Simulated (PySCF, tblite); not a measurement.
Isomers of [C4H10P]+ (charge +1). All values are computed: GFN2-xTB (tblite) harmonic vibrations without scaling, gas phase. Against measured fundamentals such values can be off by several per cent, at times by over 20. Modes of hydrogen on phosphorus can be 10 to 20 % off. One conformer each.

Electronic energies: PBE0/pcSseg-1 single points on the GFN2-xTB geometries (PySCF, gas phase).

```json
{"SMILES": "CC[C@H]1C[PH2+]1", "electronic energy, lowest = 0 (kJ/mol)": "124.3"}
{"SMILES": "C/C=C\\[PH2+]C", "electronic energy, lowest = 0 (kJ/mol)": "39.3"}
{"SMILES": "C[PH+]1CCC1", "electronic energy, lowest = 0 (kJ/mol)": "1.6"}
{"SMILES": "C=C[PH+](C)C", "electronic energy, lowest = 0 (kJ/mol)": "0.0"}
{"SMILES": "C[C@@H]1CC[PH2+]1", "electronic energy, lowest = 0 (kJ/mol)": "54.9"}
{"SMILES": "C[P+]1(C)CC1", "electronic energy, lowest = 0 (kJ/mol)": "10.1"}
{"SMILES": "C[C@@H]1[PH2+][C@@H]1C", "electronic energy, lowest = 0 (kJ/mol)": "116.4"}
```

Problem. How do GFN2-xTB zero-point energies change the relative energies?

Solution. 
```tsv
SMILES	ZPE (kJ/mol)	of it from modes above 1550 cm⁻¹	electronic (kJ/mol)	with ZPE, lowest = 0 (kJ/mol)	lowest mode (cm⁻¹)	rings
C=C[PH+](C)C	324.5	187.1	0.0	0.0	58	0
C[PH+]1CCC1	333.7	175.8	1.6	10.8	88	1
C[P+]1(C)CC1	331.0	180.8	10.1	16.7	127	1
C/C=C\[PH2+]C	324.6	183.0	39.3	39.4	64	0
C[C@@H]1CC[PH2+]1	332.6	172.8	54.9	63.1	95	1
C[C@@H]1[PH2+][C@@H]1C	324.5	172.1	116.4	116.5	129	1
CC[C@H]1C[PH2+]1	329.6	173.9	124.3	129.5	95	1
```

The zero-point energies span 9.2 kJ/mol, from `C=C[PH+](C)C` to `C[PH+]1CCC1`. The order is unchanged.

Problem. And how do the electronic energies of GFN2-xTB itself compare?

Solution. `C=C[PH+](C)C` 30.1; `C[PH+]1CCC1` 0.0; `C[P+]1(C)CC1` 48.4; `C/C=C\[PH2+]C` 33.8; `C[C@@H]1CC[PH2+]1` 34.1; `C[C@@H]1[PH2+][C@@H]1C` 92.5; `CC[C@H]1C[PH2+]1` 104.2 kJ/mol, lowest = 0. Against the energies above, taken from the same isomer `C=C[PH+](C)C`, the largest difference is 54.0 kJ/mol.

Problem. What do entropy and thermal enthalpy add at 298.15 K and 1 bar (rigid rotor, harmonic oscillator, one conformer each)?

Solution. 
```json
{"SMILES": "C=C[PH+](C)C", "point group": "Cs", "symmetry number": "1", "S (J/(mol K))": "360.2", "H − H(0) (kJ/mol)": "23.51", "ZPE + H − H(0) − TS (kJ/mol)": "240.6"}
{"SMILES": "C[PH+]1CCC1", "point group": "Cs", "symmetry number": "1", "S (J/(mol K))": "332.3", "H − H(0) (kJ/mol)": "19.88", "ZPE + H − H(0) − TS (kJ/mol)": "254.5"}
{"SMILES": "C[P+]1(C)CC1", "point group": "C2v", "symmetry number": "2", "S (J/(mol K))": "341.7", "H − H(0) (kJ/mol)": "22.22", "ZPE + H − H(0) − TS (kJ/mol)": "251.4"}
{"SMILES": "C/C=C\\[PH2+]C", "point group": "C1", "symmetry number": "1", "S (J/(mol K))": "352.4", "H − H(0) (kJ/mol)": "22.42", "ZPE + H − H(0) − TS (kJ/mol)": "241.9"}
{"SMILES": "C[C@@H]1CC[PH2+]1", "point group": "C1", "symmetry number": "1", "S (J/(mol K))": "326.5", "H − H(0) (kJ/mol)": "19.31", "ZPE + H − H(0) − TS (kJ/mol)": "254.6"}
{"SMILES": "C[C@@H]1[PH2+][C@@H]1C", "point group": "C1", "symmetry number": "1", "S (J/(mol K))": "349.6", "H − H(0) (kJ/mol)": "22.70", "ZPE + H − H(0) − TS (kJ/mol)": "243.0"}
{"SMILES": "CC[C@H]1C[PH2+]1", "point group": "C1", "symmetry number": "1", "S (J/(mol K))": "332.7", "H − H(0) (kJ/mol)": "20.31", "ZPE + H − H(0) − TS (kJ/mol)": "250.7"}
```

Wall times with 15 atoms in the input, where recorded: PBE0/pcSseg-1 NMR shielding in PySCF (7 runs), 14 to 55 s each. They ran on one thread of various Arm Neoverse and Intel Xeon processors (where recorded). Some hosts were shared with other jobs, which can slow a run.
